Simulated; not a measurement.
# Nudged elastic band run: CH$_{6}$BCl

input.yaml

```yaml
crystal:
  periodic: [false, false, false]
  atoms:
    - { symbol: B, position_ang: [0.179936, -0.724247, -0.059829] }
    - { symbol: Cl, position_ang: [-0.01647, -0.237737, 1.626252] }
    - { symbol: C, position_ang: [1.504679, -0.475975, -0.83769] }
    - { symbol: H, position_ang: [1.816833, -1.394587, -1.367063] }
    - { symbol: H, position_ang: [1.293846, 0.258274, -1.640705] }
    - { symbol: H, position_ang: [2.339049, -0.097455, -0.229603] }
    - { symbol: H, position_ang: [-0.782408, -1.239128, -0.570083] }
    - { symbol: H, position_ang: [-0.408293, 3.664798, 1.330618] }
    - { symbol: H, position_ang: [-0.326274, 2.916156, 1.443604] }
basis:
  gaussian: { orbitals: def2-SVP }
hamiltonian:
  xc: b3lyp
neb:
  order_check: false
  images: 5
  f_tol: 0.2
  max_iterations: 60
  final_atoms:
    - { symbol: B, position_ang: [0.05358655, 0.45275952, -0.47673132] }
    - { symbol: Cl, position_ang: [0.06815169, 0.31879432, 2.47610487] }
    - { symbol: C, position_ang: [1.44338016, -0.16560965, -0.82771818] }
    - { symbol: H, position_ang: [1.53622238, -1.24354384, -0.6241429] }
    - { symbol: H, position_ang: [1.51295048, -0.05365084, -1.93253803] }
    - { symbol: H, position_ang: [2.3096034, 0.37185453, -0.41217247] }
    - { symbol: H, position_ang: [-0.95714679, -0.20779576, -0.53044171] }
    - { symbol: H, position_ang: [-0.06429643, 1.64845813, -0.31866663] }
    - { symbol: H, position_ang: [-0.30155344, 1.54883258, 2.34180737] }
  initial_path:
    images:
      - { positions_ang: [[0.179936, -0.724247, -0.059829], [-0.01647, -0.237737, 1.626252], [1.504679, -0.475975, -0.83769], [1.816833, -1.394587, -1.367063], [1.293846, 0.258274, -1.640705], [2.339049, -0.097455, -0.229603], [-0.782408, -1.239128, -0.570083], [-0.408293, 3.664798, 1.330618], [-0.326274, 2.916156, 1.443604]] }
      - { positions_ang: [[0.12262078, -0.4857332, -0.02581068], [-0.01334965, -0.05146673, 1.82664473], [1.4692934, -0.34725285, -0.80679462], [1.79699045, -1.30978612, -1.16342162], [1.28092576, 0.25974539, -1.68969752], [2.27580104, 0.11890564, -0.23243631], [-0.86095446, -0.86807125, -0.56302874], [-0.26101028, 2.92962709, 0.98574269], [-0.20941903, 2.42413103, 1.36430307]] }
      - { positions_ang: [[0.06530555, -0.24721941, 0.00820763], [-0.0102293, 0.13480354, 2.02703745], [1.43390781, -0.2185307, -0.77589923], [1.77714789, -1.22498524, -0.95978025], [1.26800552, 0.26121677, -1.73869005], [2.21255309, 0.33526628, -0.23526961], [-0.93950093, -0.49701449, -0.55597448], [-0.11372756, 2.19445618, 0.64086738], [-0.09256407, 1.93210607, 1.28500214]] }
      - { positions_ang: [[0.00799033, -0.00870561, 0.04222595], [-0.00710895, 0.32107382, 2.22743018], [1.39852221, -0.08980856, -0.74500385], [1.75730534, -1.14018436, -0.75613887], [1.25508527, 0.26268816, -1.78768257], [2.14930513, 0.55162692, -0.23810292], [-1.01804739, -0.12595774, -0.54892021], [0.03355516, 1.45928527, 0.29599207], [0.0242909, 1.4400811, 1.20570121]] }
      - { positions_ang: [[0.02318907, 0.1451161, -0.13075981], [0.01797793, 0.32031398, 2.31032175], [1.41347486, -0.11507559, -0.77257529], [1.68361102, -1.17463752, -0.71214021], [1.34104034, 0.15724183, -1.83596772], [2.20273788, 0.49170279, -0.2961261], [-0.99774719, -0.15323708, -0.54276071], [0.00093796, 1.52234289, 0.09110584], [-0.08432388, 1.47633159, 1.58440326]] }
      - { positions_ang: [[0.03838781, 0.29893781, -0.30374556], [0.04306481, 0.31955415, 2.39321331], [1.42842751, -0.14034262, -0.80014674], [1.6099167, -1.20909068, -0.66814156], [1.42699541, 0.05179549, -1.88425288], [2.25617064, 0.43177866, -0.35414928], [-0.97744699, -0.18051642, -0.53660121], [-0.03167924, 1.58540051, -0.11378039], [-0.19293866, 1.51258209, 1.96310532]] }
      - { positions_ang: [[0.05358655, 0.45275952, -0.47673132], [0.06815169, 0.31879432, 2.47610487], [1.44338016, -0.16560965, -0.82771818], [1.53622238, -1.24354384, -0.6241429], [1.51295048, -0.05365084, -1.93253803], [2.3096034, 0.37185453, -0.41217247], [-0.95714679, -0.20779576, -0.53044171], [-0.06429643, 1.64845813, -0.31866663], [-0.30155344, 1.54883258, 2.34180737]] }
```

Run as:

```bash
$ dft run input.yaml --threads 1 --pin off --max-ram 2048MiB --backend cpu --events-out ev --progress --plain --runs-dir out
```

Output, in part (warnings, iteration lines, the closing report on the highest movable image, with atoms numbered from 0):

```
NEB end point (image 0): max|allowed force component| = 2.436e-2 eV/Å (the criterion of neb.relax_end_points is 4.000e-2)
NEB end point (image 6): max|allowed force component| = 1.522e-2 eV/Å (the criterion of neb.relax_end_points is 4.000e-2)
NEB iter   1: max|band force component| = 5.628e0 eV/Å  barrier→ = 2.5018 eV  barrier← = 1.6719 eV  Δτ_max = 0.2000 Å  (169 SCF iters)
NEB iter   2: max|band force component| = 2.177e0 eV/Å  barrier→ = 1.9054 eV  barrier← = 1.0755 eV  Δτ_max = 0.2000 Å  (136 SCF iters)
NEB iter   3: max|band force component| = 1.591e0 eV/Å  barrier→ = 1.3038 eV  barrier← = 0.4739 eV  Δτ_max = 0.2000 Å  (139 SCF iters)
NEB iter   4: max|band force component| = 2.643e0 eV/Å  barrier→ = 1.5253 eV  barrier← = 0.6954 eV  Δτ_max = 0.0993 Å  (140 SCF iters)
NEB iter   5: max|band force component| = 1.410e0 eV/Å  barrier→ = 1.5425 eV  barrier← = 0.7126 eV  Δτ_max = 0.1004 Å  (137 SCF iters)
NEB iter   6: max|band force component| = 9.158e-1 eV/Å  barrier→ = 1.4153 eV  barrier← = 0.5854 eV  Δτ_max = 0.0927 Å  (133 SCF iters)
NEB iter   7: max|band force component| = 5.655e-1 eV/Å  barrier→ = 1.3305 eV  barrier← = 0.5006 eV  Δτ_max = 0.0698 Å  (133 SCF iters)
NEB iter   8: max|band force component| = 2.900e-1 eV/Å  barrier→ = 1.2907 eV  barrier← = 0.4608 eV  CI = image 4  Δτ_max = 0.0997 Å  (130 SCF iters)
NEB iter   9: max|band force component| = 1.206e-1 eV/Å  barrier→ = 1.2711 eV  barrier← = 0.4412 eV  CI = image 4  Δτ_max = 0.0000 Å  (251 SCF iters)
Total energy: -14328.32210751 eV, -526.5561253656 hartree
Atom 0 at     0.026545     0.267776    -0.005343 Å, force     0.124583    -0.022202     0.154020 eV/Å
Atom 1 at     0.195690     0.325763     2.168924 Å, force     0.009838    -0.038102    -0.100363 eV/Å
Atom 2 at     1.416634    -0.065132    -0.678442 Å, force    -0.100104     0.075529     0.053017 eV/Å
Atom 3 at     1.517828    -1.139352    -0.901583 Å, force    -0.042188     0.000721     0.059292 eV/Å
Atom 4 at     1.495550     0.474377    -1.638799 Å, force    -0.005046    -0.025675    -0.054789 eV/Å
Atom 5 at     2.280349     0.236053    -0.066689 Å, force     0.000122     0.056071     0.005184 eV/Å
Atom 6 at    -1.006392    -0.314598    -0.180793 Å, force    -0.028176     0.033607    -0.041878 eV/Å
Atom 7 at    -0.244535     1.550277    -0.012825 Å, force     0.065006    -0.025653     0.077839 eV/Å
Atom 8 at    -0.080771     1.334935     1.011051 Å, force    -0.024034    -0.054295    -0.152321 eV/Å
Dipole moment:     0.044045     0.209481    -0.211532 e Å
```

The run converged. The threshold of 0.2 eV/Å is loose, so the images may lie well off the minimum-energy path. The order of the stationary point at the top wasn't checked. The orbitals stay closed-shell, which can raise the energy where a bond breaks towards radicals; this wasn't checked here.

Final band (atoms are numbered from 1 in the order of the input):

```json
{"image": "0", "path coordinate (Å)": "0.00", "energy (kJ/mol)": "0.0", "B1–Cl2 (Å)": "1.77", "H8–H9 (Å)": "0.76", "B1–H8 (Å)": "4.64"}
{"image": "1", "path coordinate (Å)": "1.03", "energy (kJ/mol)": "0.7", "B1–Cl2 (Å)": "1.77", "H8–H9 (Å)": "0.76", "B1–H8 (Å)": "3.93"}
{"image": "2", "path coordinate (Å)": "2.06", "energy (kJ/mol)": "2.5", "B1–Cl2 (Å)": "1.77", "H8–H9 (Å)": "0.76", "B1–H8 (Å)": "3.11"}
{"image": "3", "path coordinate (Å)": "3.09", "energy (kJ/mol)": "25.1", "B1–Cl2 (Å)": "1.80", "H8–H9 (Å)": "0.76", "B1–H8 (Å)": "2.13"}
{"image": "4", "path coordinate (Å)": "4.12", "energy (kJ/mol)": "122.6", "B1–Cl2 (Å)": "2.18", "H8–H9 (Å)": "1.06", "B1–H8 (Å)": "1.31"}
{"image": "5", "path coordinate (Å)": "5.11", "energy (kJ/mol)": "82.8", "B1–Cl2 (Å)": "3.01", "H8–H9 (Å)": "1.83", "B1–H8 (Å)": "1.22"}
{"image": "6", "path coordinate (Å)": "6.10", "energy (kJ/mol)": "80.1", "B1–Cl2 (Å)": "2.96", "H8–H9 (Å)": "2.67", "B1–H8 (Å)": "1.21"}
```

The run took 110 s on 1 thread of Arm Neoverse V2, on a shared host, peak memory 0.16 GiB.
